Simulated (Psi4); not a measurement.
# C2H5O (ethoxy radical) at USVWN5/aug-cc-pVDZ

Aim: the vertical doublet–quartet gap of C2H5O (ethoxy radical) at USVWN5/aug-cc-pVDZ, from 2 runs. 

The results are computed with Psi4 1.11.

2 further runs of the same task are left out: 2 that didn't finish.

### 1 The structure to begin with

C2H5O: 8 atoms, total charge 0, spin state doublet. SMILES: `CC[O]`. Geometry: relaxed at PBE0-D4/def2-TZVP.

Bond lengths: C1–C2 1.515 Å, C2–O3 1.356 Å, C1–H4 1.093 Å, C1–H5 1.092 Å, C1–H6 1.092 Å, C2–H7 1.108 Å, C2–H8 1.108 Å. Some angles: C1–C2–O3 115.9°, C1–C2–H7 111.7°, C1–C2–H8 111.7°, O3–C2–H7 107.2°, O3–C2–H8 107.0°, C2–C1–H4 110.8°, C2–C1–H5 110.5°, C2–C1–H6 110.5°, H7–C2–H8 102.4°, H4–C1–H5 108.4°.

### 2 Energy and gradient at USVWN5/aug-cc-pVDZ

The input, input.inp:

```
memory 1600 MB

molecule {
  0 2
  C     -0.84810908     1.12268629    -0.49983256
  C      0.74228442    -1.05938047     0.45315632
  O      3.16812585    -0.49775386     1.05824663
  H     -2.76788185     0.49756489    -0.93579238
  H     -0.02059801     1.92468606    -2.21097957
  H     -0.95582347     2.61197945     0.92350916
  H      0.79784237    -2.63560103    -0.92407607
  H     -0.11584021    -1.96399236     2.13557949
  units au
  symmetry c1
  no_reorient
  no_com
}

set basis aug-cc-pVDZ
set reference uks
set puream true
set e_convergence 1e-09
set d_convergence 1e-08
set scf_type pk
set dft_radial_points 99
set dft_spherical_points 590
set maxiter 100

e, wfn = gradient('scf', dft_functional={"name": "SVWN5", "x_functionals": {"LDA_X": {}}, "c_functionals": {"LDA_C_VWN": {}}}, return_wfn=True)
oeprop(wfn, 'MULLIKEN_CHARGES', 'DIPOLE', 'QUADRUPOLE', title='SCF')
print_variables()
```

Launch:

```bash
$ psi4 -n 1 input.inp input.out
```

input.out:

```text
[...]
  Running in c1 symmetry.
[...]
  Nuclear repulsion =   74.512142631018449
[...]
  Multiplicity = 2
[...]
  Nalpha       = 13
  Nbeta        = 12
[...]
    Number of basis functions: 114
[...]
   @UKS iter   1:  -152.59003908789623   -5.33486e-02   8.46700e-03 ADIIS/DIIS
[...]
   @UKS iter  13:  -153.08186973501708   -1.02318e-12   6.01071e-09 DIIS
[...]
   @S^2 Observed:                7.521909457E-01
[...]
  @UKS Final Energy:  -153.08186973501708
   => Energetics <=
    Nuclear Repulsion Energy =             74.5121426310184489
    One-Electron Energy =                -356.1884149236682333
    Two-Electron Energy =                 148.4808057222729190
    DFT Exchange-Correlation Energy =     -19.8864031646402104
    Empirical Dispersion Energy =           0.0000000000000000
    VV10 Nonlocal Energy =                  0.0000000000000000
    Total Energy =                       -153.0818697350170794
[...]
  -Total Gradient:
     Atom            X                  Y                   Z
    ------   -----------------  -----------------  -----------------
       1       -0.005140365336     0.011110170711    -0.003965155952
       2       -0.017774324493    -0.028908116994     0.001052932009
       3        0.011567714176     0.004582232772     0.002472776933
       4        0.010086112298     0.003202315101     0.002309447925
       5       -0.004802282441    -0.003831913730     0.008553373041
       6        0.000008505494    -0.007396029175    -0.007551699345
       7        0.000600785160     0.012408549193     0.006672917854
       8        0.005465971215     0.008837048185    -0.009541910428
[...]
 Multipole Moments:
 ------------------------------------------------------------------------------------
     Multipole            Electronic (a.u.)      Nuclear  (a.u.)        Total (a.u.)
 ------------------------------------------------------------------------------------
 L = 1.  Multiply by 2.5417464519 to convert [e a0] to [Debye]
 Dipole X            :        -22.5479667           21.6477577           -0.9002091
 Dipole Y            :          2.9460851           -3.1675589           -0.2214739
 Dipole Z            :         -7.3947220            7.1741562           -0.2205657
 Magnitude           :                                                    0.9529304
 L = 2.  Multiply by 1.3450342976 to convert [e a0^2] to [Debye ang]
 Quadrupole XX       :       -115.5653547           97.1429864          -18.4223684
 Quadrupole XY       :         29.0552960          -28.8354290            0.2198670
[...]
```

Run time: 47 s. Hardware: 1 thread of Intel Xeon 6975P-C (Granite Rapids), shared host; peak memory 0.67 GiB.

### 3 The quartet, same level

The input, c2h5o.py:

```python
import psi4

psi4.set_memory('1600 MB')
psi4.set_num_threads(1)
psi4.set_output_file('run.log', False)

mol = psi4.geometry("""
0 4
C     -0.448800     0.594100    -0.264500
C      0.392800    -0.560600     0.239800
O      1.676500    -0.263400     0.560000
H     -1.464700     0.263300    -0.495200
H     -0.010900     1.018500    -1.170000
H     -0.505800     1.382200     0.488700
H      0.422200    -1.394700    -0.489000
H     -0.061300    -1.039300     1.130100
units angstrom
symmetry c1
no_reorient
no_com
""")

options = {'basis': 'aug-cc-pVDZ', 'reference': 'uks', 'puream': True, 'e_convergence': 1e-09, 'd_convergence': 1e-08, 'scf_type': 'pk', 'dft_radial_points': 99, 'dft_spherical_points': 590, 'maxiter': 100}
psi4.set_options(options)

E, wfn = psi4.gradient("scf", dft_functional={"name": "SVWN5", "x_functionals": {"LDA_X": {}}, "c_functionals": {"LDA_C_VWN": {}}}, return_wfn=True)
psi4.oeprop(wfn, "QUADRUPOLE", "LOWDIN_CHARGES", "MULLIKEN_CHARGES")
print('gradient / Eh bohr^-1')
print(E.np.round(6))
print(f'energy = {wfn.energy():.10f} Eh')
```

Launch:

```bash
$ python c2h5o.py
```

run.log:

```text
[...]
  Running in c1 symmetry.
[...]
  Nuclear repulsion =   74.512142623953608
[...]
  Multiplicity = 4
[...]
  Nalpha       = 14
  Nbeta        = 11
[...]
    Number of basis functions: 114
[...]
   @UKS iter   1:  -152.07881415376170    4.57876e-01   1.02939e-02 ADIIS/DIIS
[...]
   @UKS iter  15:  -152.85371056279527   -8.32756e-12   5.95984e-09 DIIS
[...]
   @S^2 Observed:                3.753812954E+00
[...]
  @UKS Final Energy:  -152.85371056279527
   => Energetics <=
    Nuclear Repulsion Energy =             74.5121426239536078
    One-Electron Energy =                -353.3235935047667908
    Two-Electron Energy =                 145.6303922002794593
    DFT Exchange-Correlation Energy =     -19.6726518822615297
    Empirical Dispersion Energy =           0.0000000000000000
    VV10 Nonlocal Energy =                  0.0000000000000000
    Total Energy =                       -152.8537105627952712
[...]
  -Total Gradient:
     Atom            X                  Y                   Z
    ------   -----------------  -----------------  -----------------
       1       -0.002305970323    -0.008994927687     0.001310890204
       2       -0.061537424412    -0.050136718873    -0.007439312903
       3        0.052146542318     0.016739234814     0.012050664766
       4        0.012736243856     0.015446208567     0.000408528599
       5       -0.008579293523    -0.002169916485     0.010624770983
       6       -0.001898588788    -0.007096438911    -0.011738053770
       7       -0.003664345500     0.024193371660     0.025303702825
       8        0.013114938083     0.012023304379    -0.030518479977
[...]
 Multipole Moments:
 ------------------------------------------------------------------------------------
     Multipole            Electronic (a.u.)      Nuclear  (a.u.)        Total (a.u.)
 ------------------------------------------------------------------------------------
 L = 1.  Multiply by 2.5417464519 to convert [e a0] to [Debye]
 Dipole X            :        -21.5122353           21.6477576            0.1355223
 Dipole Y            :          4.1713524           -3.1675589            1.0037934
 Dipole Z            :         -7.3556673            7.1741563           -0.1815111
 Magnitude           :                                                    1.0290354
 L = 2.  Multiply by 1.3450342976 to convert [e a0^2] to [Debye ang]
 Quadrupole XX       :       -118.6654428           97.1429864          -21.5224563
 Quadrupole XY       :         28.0203828          -28.8354291           -0.8150463
[...]
```

Standard output:

```text
gradient / Eh bohr^-1
[[-0.002306 -0.008995  0.001311]
 [-0.061537 -0.050137 -0.007439]
 [ 0.052147  0.016739  0.012051]
 [ 0.012736  0.015446  0.000409]
 [-0.008579 -0.00217   0.010625]
 [-0.001899 -0.007096 -0.011738]
 [-0.003664  0.024193  0.025304]
 [ 0.013115  0.012023 -0.030518]]
energy = -152.8537105628 Eh
```

It took 53 s on 1 thread of Intel Xeon 6975P-C (Granite Rapids), shared host; peak memory 0.67 GiB.

### 4 Outcome

At USVWN5/aug-cc-pVDZ:

```
                                        quantity          value
                           doublet: total energy  -153.08187 Eh
                          doublet: dipole moment         2.42 D
     doublet: HOMO energy (highest over α and β)       -5.88 eV
      doublet: LUMO energy (lowest over α and β)       -5.65 eV
                                   doublet: ⟨S²⟩          0.752
               doublet: largest force on an atom     1.746 eV/Å
                           quartet: total energy  -152.85371 Eh
                          quartet: dipole moment         2.62 D
     quartet: HOMO energy (highest over α and β)       -2.05 eV
                                   quartet: ⟨S²⟩          3.754
               quartet: largest force on an atom     4.100 eV/Å
vertical energy of the quartet above the doublet       6.209 eV
```

**Reading.** At this shape the quartet lies 6.21 eV (143 kcal/mol) above the doublet. The largest force (doublet) is 1.75 eV/Å: the shape isn't a stationary point for this species at this level.
